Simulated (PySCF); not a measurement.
# Protonated Nitrous Oxide (HN₂O+): NMR shifts, electronic excitations and K edges in gas and solvents, part 2 of 2

PySCF 2.14.0. Atoms count from 0. The steps go on from the part before.

### 6 Excited states and response: wB97X-D/def2-SVPD in acetone

What the job is given:

```
{"job": {"kind": "uv", "xc": "wB97X-D", "basis": "def2-SVPD", "solvent": "acetone", "nstates": 6, "ntriplets": 0}, "charge": 1, "multiplicity": 1}
N     -0.429915    -0.015586     0.529495
N      0.645778     0.158367     0.847694
O      1.717095     0.199715     1.200046
H     -1.254169     0.460217     0.123097
```

Level: TDDFT wB97X-D/def2-SVPD, vertical, IEF-PCM acetone (non-equilibrium linear response), core orbitals frozen in the response.

What it wrote:

```text
coarse grid: 3832 points
cycle   1  E = -184.6264748651  dE =  1.204e+00  |g| = 8.552e-01  |ddm| = 2.633e+00
cycle   2  E = -184.4974238428  dE =  1.291e-01  |g| = 1.292e+00  |ddm| = 1.588e+00
cycle   3  E = -184.7743959888  dE = -2.770e-01  |g| = 2.325e-01  |ddm| = 9.069e-01
cycle   4  E = -184.7828026235  dE = -8.407e-03  |g| = 9.689e-02  |ddm| = 2.768e-01
cycle   5  E = -184.7846056110  dE = -1.803e-03  |g| = 1.687e-02  |ddm| = 9.866e-02
cycle   6  E = -184.7846648855  dE = -5.927e-05  |g| = 1.759e-03  |ddm| = 2.167e-02
cycle   7  E = -184.7846661740  dE = -1.289e-06  |g| = 4.020e-04  |ddm| = 7.145e-03
final grid: 38568 points
cycle   8  E = -184.8073583297  dE = -2.189e-05  |g| = 2.915e-03  |ddm| = 5.823e-02
cycle   9  E = -184.8073562784  dE =  2.051e-06  |g| = 4.587e-03  |ddm| = 9.354e-03
cycle  10  E = -184.8073603447  dE = -4.066e-06  |g| = 5.610e-04  |ddm| = 3.486e-03
cycle  11  E = -184.8073604160  dE = -7.126e-08  |g| = 1.264e-04  |ddm| = 1.013e-03
cycle  12  E = -184.8073604222  dE = -6.212e-09  |g| = 5.665e-05  |ddm| = 4.455e-04
cycle  13  E = -184.8073604230  dE = -8.420e-10  |g| = 2.162e-05  |ddm| = 7.364e-05
converged SCF energy = -184.8073604230

Static polarisability (au): isotropic 21.361, principal 12.190 12.584 39.308

Singlet excitations
state   eV       nm        f      main configurations
  1   5.8226    212.9   0.00057   H->L 0.96
  2   6.7077    184.8   0.00574   H-1->L 0.56, H->L+1 0.44
  3   7.1325    173.8   0.00228   H-1->L+1 0.96
  4  10.9156    113.6   0.00008   H->L+2 0.94
  5  11.0722    112.0   1.15483   H->L+1 0.47, H-1->L 0.36
  6  11.1696    111.0   0.00671   H-1->L+2 0.94
```

It took 1.6 s on 1 thread of Arm Neoverse V1, shared host; peak memory 0.32 GiB.

This run: HOMO -14.41 eV, LUMO -2.11 eV; lowest singlet 5.82 eV.

### 7 Excited states and response: wB97X-D/def2-SVPD in benzene

What the job is given:

```
{"job": {"kind": "uv", "xc": "wB97X-D", "basis": "def2-SVPD", "solvent": "benzene", "nstates": 6, "ntriplets": 0}, "charge": 1, "multiplicity": 1}
N     -0.429915    -0.015586     0.529495
N      0.645778     0.158367     0.847694
O      1.717095     0.199715     1.200046
H     -1.254169     0.460217     0.123097
```

Level: TDDFT wB97X-D/def2-SVPD, vertical, IEF-PCM benzene (non-equilibrium linear response), core orbitals frozen in the response.

What it wrote:

```text
coarse grid: 3832 points
cycle   1  E = -184.5680568515  dE =  1.263e+00  |g| = 8.758e-01  |ddm| = 2.633e+00
cycle   2  E = -184.3836369389  dE =  1.844e-01  |g| = 1.426e+00  |ddm| = 1.665e+00
cycle   3  E = -184.7195301522  dE = -3.359e-01  |g| = 2.838e-01  |ddm| = 9.942e-01
cycle   4  E = -184.7326999846  dE = -1.317e-02  |g| = 1.114e-01  |ddm| = 3.156e-01
cycle   5  E = -184.7351008534  dE = -2.401e-03  |g| = 1.614e-02  |ddm| = 1.143e-01
cycle   6  E = -184.7351543564  dE = -5.350e-05  |g| = 2.046e-03  |ddm| = 2.327e-02
cycle   7  E = -184.7351558984  dE = -1.542e-06  |g| = 4.330e-04  |ddm| = 9.077e-03
final grid: 38568 points
cycle   8  E = -184.7578347106  dE = -2.163e-05  |g| = 3.080e-03  |ddm| = 5.872e-02
cycle   9  E = -184.7578314720  dE =  3.239e-06  |g| = 5.289e-03  |ddm| = 9.545e-03
cycle  10  E = -184.7578369031  dE = -5.431e-06  |g| = 5.724e-04  |ddm| = 3.914e-03
cycle  11  E = -184.7578369762  dE = -7.313e-08  |g| = 1.286e-04  |ddm| = 1.008e-03
cycle  12  E = -184.7578369826  dE = -6.398e-09  |g| = 6.715e-05  |ddm| = 4.309e-04
cycle  13  E = -184.7578369838  dE = -1.141e-09  |g| = 2.164e-05  |ddm| = 7.874e-05
cycle  14  E = -184.7578369842  dE = -4.302e-10  |g| = 5.448e-06  |ddm| = 6.578e-05
converged SCF energy = -184.7578369842

Static polarisability (au): isotropic 19.125, principal 11.231 11.595 34.550

Singlet excitations
state   eV       nm        f      main configurations
  1   5.7949    214.0   0.00058   H->L 0.96
  2   6.6791    185.6   0.00594   H-1->L 0.56, H->L+1 0.44
  3   7.1027    174.6   0.00228   H-1->L+1 0.96
  4  10.8933    113.8   0.00028   H->L+2 0.94
  5  10.9963    112.8   1.05348   H->L+1 0.42, H-1->L 0.34, H-1->L+2 0.12
  6  11.1515    111.2   0.13915   H-1->L+2 0.83
```

Run time: 1.7 s. Hardware: 1 thread of Arm Neoverse V1, shared host; peak memory 0.32 GiB.

In short: HOMO -16.84 eV, LUMO -4.57 eV; lowest singlet 5.79 eV.

### 8 Core excitations: BHandHLYP/aug-pcX-1+pcseg-1

What the job is given:

```
{"job": {"kind": "xas", "xc": "BHandHLYP", "basis": {"default": "aug-pcX-1", "H": "pcseg-1"}}, "charge": 1, "multiplicity": 1}
N     -0.429915    -0.015586     0.529495
N      0.645778     0.158367     0.847694
O      1.717095     0.199715     1.200046
H     -1.254169     0.460217     0.123097
```

Method: core-valence-separated TDA BHandHLYP/aug-pcX-1 H:pcseg-1, K edges, non-relativistic, gas phase.

What it wrote:

```text
coarse grid: 3832 points
cycle   1  E = -184.5625079006  dE =  1.396e+00  |g| = 8.740e-01  |ddm| = 2.437e+00
cycle   2  E = -184.3086367388  dE =  2.539e-01  |g| = 1.562e+00  |ddm| = 1.645e+00
cycle   3  E = -184.6950353591  dE = -3.864e-01  |g| = 3.624e-01  |ddm| = 1.009e+00
cycle   4  E = -184.7167890360  dE = -2.175e-02  |g| = 1.282e-01  |ddm| = 2.697e-01
cycle   5  E = -184.7198776711  dE = -3.089e-03  |g| = 2.082e-02  |ddm| = 8.606e-02
cycle   6  E = -184.7199565774  dE = -7.891e-05  |g| = 2.921e-03  |ddm| = 1.670e-02
cycle   7  E = -184.7199597884  dE = -3.211e-06  |g| = 8.356e-04  |ddm| = 4.017e-03
final grid: 38568 points
cycle   8  E = -184.7419539836  dE = -2.919e-05  |g| = 2.005e-03  |ddm| = 1.204e-02
cycle   9  E = -184.7419525085  dE =  1.475e-06  |g| = 3.407e-03  |ddm| = 3.351e-03
cycle  10  E = -184.7419546430  dE = -2.135e-06  |g| = 5.302e-04  |ddm| = 2.294e-03
cycle  11  E = -184.7419547275  dE = -8.452e-08  |g| = 1.871e-04  |ddm| = 5.451e-04
cycle  12  E = -184.7419547407  dE = -1.318e-08  |g| = 9.190e-05  |ddm| = 2.157e-04
cycle  13  E = -184.7419547486  dE = -7.839e-09  |g| = 3.297e-05  |ddm| = 2.341e-04
cycle  14  E = -184.7419547495  dE = -9.290e-10  |g| = 4.359e-06  |ddm| = 1.082e-04
converged SCF energy = -184.7419547495

N K edge
   eV          f      from atoms
  399.080   0.03683   N0
  399.356   0.05241   N0
  401.614   0.07821   N1
  402.451   0.07994   N1
  403.828   0.01165   N0
  406.312   0.04126   N0
  407.606   0.01407   N0
  408.409   0.00010   N1
  408.431   0.01092   N0
  408.483   0.01016   N0
  410.552   0.00537   N0
  410.995   0.00175   N0

O K edge
   eV          f      from atoms
  531.687   0.04502   O2
  533.062   0.03894   O2
  536.908   0.04349   O2
  540.988   0.01081   O2
  541.584   0.00835   O2
  542.071   0.00400   O2
  542.204   0.00483   O2
  542.852   0.00480   O2
```

Run time: 1.6 s. Hardware: 1 thread of Arm Neoverse V1, shared host; peak memory 0.35 GiB.

### 9 Side by side: NMR shifts

Shifts (ppm), with basis size and wall time:

```tsv
run	H3	N1	N0	O2	functions	time
PBE0/pcSseg-1 in acetone	9.57	257.1	100.5	217.5	56	1.9 s
PBE0/pcSseg-1 in benzene	9.20	256.0	96.3	221.9	56	1 s
```

The continuum's effect on the ground state:

```tsv
solvent	ε	polarisation energy (Eh)
benzene	2.27	-0.0690
acetone	20.49	-0.1200
```

### 10 Run by run: electronic excitations

Excitations and ground-state properties, with basis size and wall time:

```tsv
run	lowest singlet (eV)	brightest (eV)	f	gap (eV)	α (Å³)	functions	time
wB97X-D/def2-SVPD	5.78	11.54	0.944	12.25	2.55	71	2.6 s
wB97X-D/def2-SVPD in acetone	5.82	11.07	1.155	12.30	3.17	71	1.6 s
wB97X-D/def2-SVPD in benzene	5.79	11.00	1.053	12.27	2.83	71	1.7 s
```

The continuum's effect on the ground state:

```tsv
solvent	ε	polarisation energy (Eh)
benzene	2.27	-0.0688
acetone	20.49	-0.1197
```

### 11 Summary of results

The summary covers parts 1 to 2.

```
                                       quantity                                                  value
           rotational constants (main isotopes)                              1593.85, 11.95, 11.86 GHz
 1H shifts against TMS (PBE0/pcSseg-1, acetone)                                               9.57 ppm
15N shifts against NH3 (PBE0/pcSseg-1, acetone)                                       257.1, 100.5 ppm
17O shifts against H2O (PBE0/pcSseg-1, acetone)                                              217.5 ppm
             lowest singlet (wB97X-D/def2-SVPD)                            5.78 eV (215 nm), f = 0.000
       brightest single state of those computed                           state 6, 11.54 eV, f = 0.944
                                       N K edge  first line 399.08 eV, strongest 402.45 eV (f = 0.080)
                                       O K edge  first line 531.69 eV, strongest 531.69 eV (f = 0.045)
                       range of the shift of O2                                     217.5 to 221.9 ppm
                    range of the lowest singlet                                        5.78 to 5.82 eV
```

What this shows: The optimisation took 14 steps and gained 0.242 eV; among the close pairs (by a distance rule), N0–N1 changed most, from 1.089 to 1.135 Å. No frequency check was run at this level, so the end point may be a saddle. At PBE0/pcSseg-1: Shielding is most anisotropic at N1 (span 497 ppm, paramagnetic term -306 ppm). The lowest singlet, at 5.78 eV, is HOMO→LUMO 0.95 and is dark; of the 6 states computed, the strongest absorption comes from state 6 at 11.54 eV (the last computed, so partners may be missing). At the N edge the strongest single line lifts a 1s electron of N1 into LUMO+1 (weight 0.97), 3.4 eV above the first line. At the O edge the strongest single line lifts a 1s electron of O2 into LUMO (weight 0.96), and it is the first line. Absolute edge energies from this method are off by several eV; spacings are better. Across the 2 runs the shift of O2 moves most, between 217.5 (PBE0/pcSseg-1 in acetone) and 221.9 ppm (PBE0/pcSseg-1 in benzene). The continuum holds electrostatics alone: no hydrogen bonds to the solvent, and the gas-phase geometry is kept. The lowest singlet runs from 5.78 eV (wB97X-D/def2-SVPD) to 5.82 eV (wB97X-D/def2-SVPD in acetone), while the orbital gap spans 12.25 to 12.30 eV. The lowest state need not be the same one in every run.
